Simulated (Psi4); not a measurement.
**TPSS/cc-pVDZ (sweep point 1) run of NClO (nitrosyl chloride)**

Aim: the vertical singlet–triplet gap of NClO (nitrosyl chloride) at TPSS/cc-pVDZ (sweep point 1), from 2 runs. 

The calculation is run with Psi4 1.11.

**1. The structure to begin with**

The species is NClO (3 atoms), meant as a singlet with charge 0. As SMILES, `O=NCl`. The coordinates come from a PBE0-D4/def2-TZVP relaxation.

Bond lengths: O1–N2 1.127 Å, N2–Cl3 1.944 Å. Angles: O1–N2–Cl3 113.9°.

**2. The energy at TPSS/cc-pVDZ (sweep point 1)**

calc.dat

```
memory 1600 MB

molecule m {
  O      1.88987730    -0.63935104     0.97109246
  N      0.09836024    -1.13298530    -0.06772778
  Cl    -1.98823755     1.77237413    -0.90336468
  units au
  symmetry c1
}

set basis cc-pVDZ
set reference rks
set puream true
set scf_type pk
set dft_radial_points 99
set dft_spherical_points 590

result = energy('tpss')
print_variables()
```

Launch:

```sh
$ psi4 calc.dat calc.out -n 1
```

calc.out:

```text
[...]
  Running in c1 symmetry.
[...]
  Nuclear repulsion =   86.249462504847045
[...]
  Multiplicity = 1
[...]
  Nalpha       = 16
  Nbeta        = 16
[...]
    Number of basis functions: 46
[...]
   @RKS iter   1:  -590.11143850819440   -2.13057e-01   6.57949e-03 ADIIS/DIIS
[...]
   @RKS iter  10:  -590.15851368154313   -1.44462e-09   4.42276e-08 DIIS
[...]
    Orbital Energies [Eh]
    ---------------------
    Doubly Occupied:
       1A   -100.992199     2A    -19.059934     3A    -14.323240
       4A     -9.231230     5A     -7.010085     6A     -7.002888
       7A     -7.000017     8A     -1.233470     9A     -0.769039
      10A     -0.642495    11A     -0.516640    12A     -0.514687
      13A     -0.482361    14A     -0.285053    15A     -0.274407
      16A     -0.262668
[...]
  @RKS Final Energy:  -590.15851368154313
   => Energetics <=
    Nuclear Repulsion Energy =             86.2494625048470454
    One-Electron Energy =                -983.8354635646282986
    Two-Electron Energy =                 351.0974690586857605
    DFT Exchange-Correlation Energy =     -43.6699816804476839
    Empirical Dispersion Energy =           0.0000000000000000
    VV10 Nonlocal Energy =                  0.0000000000000000
    Total Energy =                       -590.1585136815431269
[...]
 Multipole Moments:
 ------------------------------------------------------------------------------------
     Multipole            Electronic (a.u.)      Nuclear  (a.u.)        Total (a.u.)
 ------------------------------------------------------------------------------------
 L = 1.  Multiply by 2.5417464519 to convert [e a0] to [Debye]
 Dipole X            :         -0.1886331            0.7519124            0.5632793
 Dipole Y            :          0.1581308           -0.5940577           -0.4359270
 Dipole Z            :         -0.0000000           -0.0000000           -0.0000000
 Magnitude           :                                                    0.7122611
[...]
```

Run time: 11 s. Hardware: 1 thread of Intel Xeon at 2.70GHz, shared host; peak memory 0.82 GiB.

**3. The triplet**

calc.inp

```
memory 1.6 GB

molecule system {
  0 3
  O      1.88987730    -0.63935104     0.97109246
  N      0.09836024    -1.13298530    -0.06772778
  Cl    -1.98823755     1.77237413    -0.90336468
  units bohr
  symmetry c1
}

set {
  reference uks
  puream true
  scf_type pk
  dft_radial_points 99
  dft_spherical_points 590
  maxiter 100
}

e, wfn = energy('tpss/cc-pVDZ', return_wfn=True)
```

Launch:

```sh
$ psi4 calc.inp calc.out -n 1
```

calc.out:

```text
[...]
  Running in c1 symmetry.
[...]
  Nuclear repulsion =   86.249462504847045
[...]
  Multiplicity = 3
[...]
  Nalpha       = 17
  Nbeta        = 15
[...]
    Number of basis functions: 46
[...]
   @UKS iter   1:  -590.02960563585134   -1.31224e-01   6.73418e-03 DIIS/ADIIS
[...]
   @UKS iter  10:  -590.07539824296316   -7.46957e-09   5.23028e-07 DIIS
[...]
   @S^2 Observed:                2.005995231E+00
[...]
    Orbital Energies [Eh]
    ---------------------
    Alpha Occupied:
       1A   -101.041934     2A    -19.028706     3A    -14.262176
       4A     -9.278275     5A     -7.066175     6A     -7.045707
       7A     -7.045411     8A     -1.202638     9A     -0.804419
      10A     -0.640295    11A     -0.514471    12A     -0.499369
      13A     -0.474609    14A     -0.311515    15A     -0.305583
      16A     -0.300194    17A     -0.166490
    Alpha Virtual:
      18A     -0.099359    19A      0.280043    20A      0.446691
      21A      0.510470    22A      0.520703    23A      0.547735
      24A      0.561213    25A      0.582070    26A      0.666260
[...]
  @UKS Final Energy:  -590.07539824296316
   => Energetics <=
    Nuclear Repulsion Energy =             86.2494625048470454
    One-Electron Energy =                -983.6532491338153932
    Two-Electron Energy =                 351.0450719675083064
    DFT Exchange-Correlation Energy =     -43.7166835815031618
    Empirical Dispersion Energy =           0.0000000000000000
    VV10 Nonlocal Energy =                  0.0000000000000000
    Total Energy =                       -590.0753982429631606
[...]
 Multipole Moments:
 ------------------------------------------------------------------------------------
     Multipole            Electronic (a.u.)      Nuclear  (a.u.)        Total (a.u.)
 ------------------------------------------------------------------------------------
 L = 1.  Multiply by 2.5417464519 to convert [e a0] to [Debye]
 Dipole X            :         -0.6667609            0.7519124            0.0851515
 Dipole Y            :          0.5383335           -0.5940577           -0.0557242
 Dipole Z            :         -0.0000000           -0.0000000           -0.0000000
 Magnitude           :                                                    0.1017643
[...]
```

Wall time 15 s (1 thread of Intel Xeon at 2.70GHz, shared host); peak memory 0.82 GiB.

**4. Summary of results**

Level: TPSS/cc-pVDZ (sweep point 1).

| quantity | value |
| --- | --- |
| singlet: total energy | -590.15851 Eh |
| singlet: dipole moment | 1.81 D |
| singlet: HOMO energy | -7.15 eV |
| singlet: LUMO energy | -4.47 eV |
| singlet: HOMO–LUMO gap | 2.68 eV |
| triplet: total energy | -590.07540 Eh |
| triplet: dipole moment | 0.26 D |
| triplet: HOMO energy (highest over α and β) | -4.53 eV |
| triplet: ⟨S²⟩ | 2.006 |
| vertical energy of the triplet above the singlet | 2.262 eV |

**Reading.** At this shape the triplet lies 2.26 eV (52 kcal/mol) above the singlet.
